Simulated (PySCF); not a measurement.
Molecule: `C(OC)(C)(C)C`, C₅H₁₂O.

Mapped SMILES: `[CH3:1][O:2][C:3]([CH3:4])([CH3:5])[CH3:6]`. Each H is labelled by its parent atom.

Geometry PBE0-D3(BJ)/def2-SVP throughout; GIAO in PySCF 2.14.0 with density-fitted response routines, gas phase, one conformer, non-relativistic; equivalent atoms averaged; basis pcSseg-1.

Q: How do the absolute shieldings σ depend on the functional? (ppm; last column core-seconds on shared hosts with different chips, so compare them loosely)

A: 
```
functional                    kind     C3     C1  C4/C5/C6     O2  H(C1)  H(C4)/H(C5)/H(C6)  core-s
        HF            Hartree–Fock  130.1  146.2     163.9  312.2  28.72              30.62     6.1
       LDA                     LDA  103.9  129.6     152.3  269.0  27.40              29.66      23
       PBE                     GGA  105.8  129.3     152.1  264.8  27.84              30.04      28
      BLYP                     GGA   99.7  123.8     146.8  259.9  27.97              30.19      28
      BP86                     GGA  105.0  128.5     151.6  265.0  27.90              30.10      29
      OPBE                     GGA  114.8  136.3     158.9  270.8  27.98              30.10      29
       KT2                     GGA  110.0  133.2     156.2  263.7  27.83              30.03      26
       KT3                     GGA  110.7  133.0     155.9  263.5  28.03              30.18      26
     B97-D                     GGA  105.9  128.6     151.6  266.3  28.05              30.24      27
     B3LYP           global hybrid  106.5  129.2     151.1  273.2  28.11              30.25      19
      PBE0           global hybrid  113.7  135.2     156.7  279.5  28.06              30.15      15
  mPW1PW91           global hybrid  112.8  134.2     155.9  279.5  28.11              30.21      19
      WP04           global hybrid   96.5  120.9     144.5  261.9  28.51              30.46      33
     B97-2           global hybrid  113.3  134.5     156.2  277.4  28.17              30.25      31
 BHandHLYP           global hybrid  115.6  136.0     156.1  288.6  28.32              30.34      31
 CAM-B3LYP  range-separated hybrid  111.1  133.0     154.1  283.2  28.08              30.20      41
   wB97X-D  range-separated hybrid  114.1  134.9     156.3  283.5  28.19              30.26      38
   LC-wPBE  range-separated hybrid  119.8  139.5     160.7  295.4  28.17              30.22      51
```

Q: Which nucleus moves most, in ppm?

A: O2 (ether oxygen): from 259.9 ppm with BLYP to 312.2 ppm with HF. The smallest spread is 0.96 ppm, at H(C4)/H(C5)/H(C6). Proton shifts span only some 12 ppm, so a few tenths of a ppm matter as much there as several ppm in carbon.

Hardware used for the timed runs behind this: one thread of various Arm Neoverse processors (where recorded). Some machines were shared with other jobs.
